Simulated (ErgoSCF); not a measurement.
# doublet [CF3]2+: a chain of runs

Aim: a series of 13 runs (UHF/STO-3G, HF/3-21G, UHF/3-21G, HF/6-31G, UHF/6-31G, HF/6-31G*, UHF/6-31G*, HF/6-31G**, and more) of CF3. 

The results are computed with ErgoSCF 3.8.

1 further run of the same task is left out (set aside as unsound or not needed).

## (1) The molecule

[CF3]2+: 4 atoms, total charge +2, spin state doublet. SMILES of the parent species: `F[C+](F)F`. The coordinates come from a PBE0-D4/def2-TZVP relaxation. That shape belongs to the parent species and isn't relaxed for this state.

Bond lengths: F1–C2 1.230 Å, C2–F3 1.230 Å, C2–F4 1.230 Å. Angles: F1–C2–F3 120.0°, F1–C2–F4 120.0°, F3–C2–F4 120.0°.

## (2) The energy at UHF/STO-3G (run 1)

job.ego reads:

```
# HF on CF3
set_nthreads(1)
molecule_inline
F    1.32016267  -0.21656261   1.89993065
C    0.00000000   0.00000000   0.00000000
F   -1.15178807  -1.83945941  -0.83034566
F   -0.16818563   2.05602202  -1.06958499
EOF
basis = "STO-3G"
scf.output_mulliken_pop = 1
spin_polarization = 1
charge = 2
scf.use_diagonalization = 1
scf.max_number_of_iterations = 70
tmpdir = "."
run "HF"
```

The basis set STO-3G is read from a file made from the Basis Set Exchange's data (not shown).

Started as:

```bash
$ ergo job.ego
```

What it wrote:

```text
[...]
INSC SCF_general constructor, number of basis functions: 20
[...]
INSC Energy   1 =       -297.01390125339
[...]
INDE E_LUMO =         -0.76060269927
[...]
INSC Energy  54 =       -330.36119454478  ( diff     -0.000000000003638 )
[...]
RESC CONVERGED after  54 iterations.
RESC FINAL ENERGY:       -330.36119454478
RESC FINAL <S2> =          0.75412675912
[...]
INSC SCF: dipole_moment_x [atomic units] =       0.56744239
INSC SCF: dipole_moment_y [atomic units] =      -0.09308807
INSC SCF: dipole_moment_z [atomic units] =       0.81660593
[...]
```

Run time: 4.5 s. Hardware: 1 thread of Arm Neoverse V2, shared host; peak memory 0.26 GiB.

## (3) Singlet [CF3]+: the energy at HF/3-21G (run 2)

Edit job.ego of step 2 so:

```diff
@@ -8,8 +8,8 @@
 EOF
-basis = "STO-3G"
+basis = "3-21G"
+scf.max_number_of_iterations = 70
+spin_polarization = 0
+charge = 1
+scf.use_diagonalization = 1
 scf.output_mulliken_pop = 1
-spin_polarization = 1
-charge = 2
-scf.use_diagonalization = 1
-scf.max_number_of_iterations = 70
 tmpdir = "."
```

The basis set 3-21G is read from a file made from the Basis Set Exchange's data (not shown).

Started as:

```bash
$ ergo job.ego
```

What it wrote:

```text
[...]
INSC SCF_general constructor, number of basis functions: 36
[...]
INSC Energy   1 =       -227.19334481703
[...]
INDE E_LUMO =         -0.23866995380
[...]
INSC Energy  12 =       -333.95466654961  ( diff     -0.000000000001080 )
[...]
RESC CONVERGED after  12 iterations.
RESC FINAL ENERGY:       -333.95466654961
[...]
INSC SCF: dipole_moment_x [atomic units] =      -0.00002655
INSC SCF: dipole_moment_y [atomic units] =       0.00000590
INSC SCF: dipole_moment_z [atomic units] =      -0.00000281
[...]
```

Wall time 1.1 s (1 thread of Arm Neoverse V2, shared host); peak memory 0.26 GiB.

Runs 3 to 7 aren't shown in full; the table further down has their settings and results.

## (4) Singlet [CF3]+: the energy at HF/6-31G(d,p) (spherical functions) (run 8)

Edit job.ego of step 3 so:

```diff
@@ -8,3 +8,3 @@
 EOF
-basis = "3-21G"
+basis = "6-31G**"
 scf.max_number_of_iterations = 70
```

The basis set 6-31G** is read from a file made from the Basis Set Exchange's data (not shown).

Started as:

```bash
$ ergo job.ego
```

What it wrote:

```text
[...]
INSC SCF_general constructor, number of basis functions: 56
[...]
INSC Energy   1 =       -164.97102203694
[...]
INDE E_LUMO =         -0.20057922875
[...]
INSC Energy  12 =       -335.80472987272  ( diff     -0.000000000027171 )
[...]
RESC CONVERGED after  12 iterations.
RESC FINAL ENERGY:       -335.80472987272
[...]
INSC SCF: dipole_moment_x [atomic units] =      -0.00001179
INSC SCF: dipole_moment_y [atomic units] =       0.00001137
INSC SCF: dipole_moment_z [atomic units] =       0.00000217
[...]
```

Wall time 6.6 s (1 thread of Arm Neoverse V2, shared host); peak memory 0.26 GiB.

Runs 9 to 12 aren't shown in full; the table further down has their settings and results.

## (5) The energy at UHF/6-311G(2df,2pd) (run 13)

Edit job.ego of step 4 so:

```diff
@@ -8,8 +8,8 @@
 EOF
-basis = "6-31G**"
+basis = "6-311G(2df,2pd)"
+scf.output_mulliken_pop = 1
+spin_polarization = 1
+charge = 2
+scf.use_diagonalization = 1
 scf.max_number_of_iterations = 70
-spin_polarization = 0
-charge = 1
-scf.use_diagonalization = 1
-scf.output_mulliken_pop = 1
 tmpdir = "."
```

The basis set 6-311G(2df,2pd) is read from a file made from the Basis Set Exchange's data (not shown).

Started as:

```bash
$ ergo job.ego
```

What it wrote:

```text
INMA ERGO version 3.8
[... 41 lines left out ...]
INSC nuclearEnergy, energy_2el, energy = 130.092792, 235.766103, -334.134756
[... 43 lines left out ...]
INSC nuclearEnergy, energy_2el, energy = 130.092792, 236.649462, -334.949604
[... 44 lines left out ...]
INSC nuclearEnergy, energy_2el, energy = 130.092792, 236.739521, -334.995643
[... 48 lines left out ...]
INSC nuclearEnergy, energy_2el, energy = 130.092792, 236.788735, -334.998519
[... 48 lines left out ...]
INSC nuclearEnergy, energy_2el, energy = 130.092792, 236.750827, -334.998625
[... 10 lines left out ...]
INSC Beginning of SCF cycle 51
```

It took 10 min on 1 thread of Arm Neoverse V2, shared host.

The run was cut off at its time limit.

## (6) Overview of the runs

```tsv
run	level	partner	energy (Eh)	wall time
1	UHF/STO-3G	cation	-330.361195	4.5 s
2	HF/3-21G	base	-333.954667	1.1 s
3	UHF/3-21G	cation	-333.003279	6.6 s
4	HF/6-31G	base	-335.627547	1.9 s
5	UHF/6-31G	cation	-334.678287	10 s
6	HF/6-31G* (spherical functions)	base	-335.804730	6.6 s
7	UHF/6-31G* (spherical functions)	cation	-334.873166	50 s
8	HF/6-31G** (spherical functions)	base	-335.804730	6.6 s
9	UHF/6-31G** (spherical functions)	cation	-334.873166	50 s
10	HF/6-311G**	base	-335.896783	9.3 s
11	UHF/6-311G**	cation	-334.966406	71 s
12	HF/6-311G(2df,2pd)	base	-335.926709	96 s
13	UHF/6-311G(2df,2pd)	cation	timeout	10 min
```

## (7) Summary of results

| quantity | value |
| --- | --- |
| singlet [CF3]+, run 12: total energy | -335.92671 Eh |
| vertical ionisation energy (to the doublet dication), HF/3-21G | 25.889 eV |
| vertical ionisation energy (to the doublet dication), HF/6-31G | 25.831 eV |
| vertical ionisation energy (to the doublet dication), HF/6-31G* | 25.349 eV |
| vertical ionisation energy (to the doublet dication), HF/6-31G** | 25.349 eV |
| vertical ionisation energy (to the doublet dication), HF/6-311G** | 25.317 eV |

**Reading.** At HF/3-21G: the vertical ionisation energy comes to 25.89 eV (597 kcal/mol). At HF/6-31G: the vertical ionisation energy comes to 25.83 eV (596 kcal/mol). At HF/6-31G*: the vertical ionisation energy comes to 25.35 eV (585 kcal/mol). At HF/6-31G**: the vertical ionisation energy comes to 25.35 eV (2446 kJ/mol). At HF/6-311G**: the vertical ionisation energy comes to 25.32 eV (2443 kJ/mol). In run 1 the basis is minimal, so the values are rough. All runs together took 15 min, the longest 10 min. 1 of the 13 runs did not end normally.
